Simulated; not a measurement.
A run for the program: U-wB97X-V/cc-pV(T+d)Z on SiO, a point of a bond scan (R = 2.270 Å). Files ending in .json are basis or fitting sets from the Basis Set Exchange.

Input:
```yaml
crystal:
  periodic: [false, false, false]
  atoms:
    - {symbol: Si, position_ang: [-0.00000000, -0.00000000, -0.55023826]}
    - {symbol: O, position_ang: [0.00000000, 0.00000000, 1.71949457]}
basis:
  gaussian:
    orbitals: cc-pV_T+d_Z.json
hamiltonian:
  xc: {name: wB97X-V}
magnetization: {spin_polarized: true, initial_magnetization: 0}
```

Output:

```
WARN dft: RAYON_NUM_THREADS=1 ignored (pool sized by the plan → 1); use --threads N
Functional definition: wB97X-V
integrals: 0.02 GiB planned
484 factors; their error is unknown
integrals: 0.05 GiB planned
79 factors; integrals over basis functions are off by at most 1.4e-4 eV
mean field: 0.24 GiB planned
mean field evaluation 1: about -9901.0185 eV, gradient 5.6e1 eV
mean field evaluation 2: about -9726.7427 eV, gradient 1.3e2 eV
mean field evaluation 4: about -9917.2470 eV, gradient 9.7e0 eV
mean field evaluation 8: about -9917.6874 eV, gradient 1.5e-1 eV
mean field evaluation 16: about -9917.7241 eV, gradient 1.4e-4 eV
mean field evaluation 32: about -9918.2804 eV, gradient 1.2e-1 eV
mean field evaluation 64: about -9901.0185 eV, gradient 5.6e1 eV
mean field -9918.28044220 eV, -364.4900833990 hartree, gradient 2.0e-5 eV, S^2 0.881915; 8 other end points of the search recorded, 0 dependent functions left out
reference -9918.28044216 eV, -364.4900833975 hartree; 11, 11 occupied and 58, 58 virtual orbitals, 484 factors
Total energy: -9918.28044216 eV, -364.4900833975 hartree
```

The run converged. Its determinant has ⟨S²⟩ = 0.88, a mixture of spin states.

Cost: very roughly 7 core-seconds.
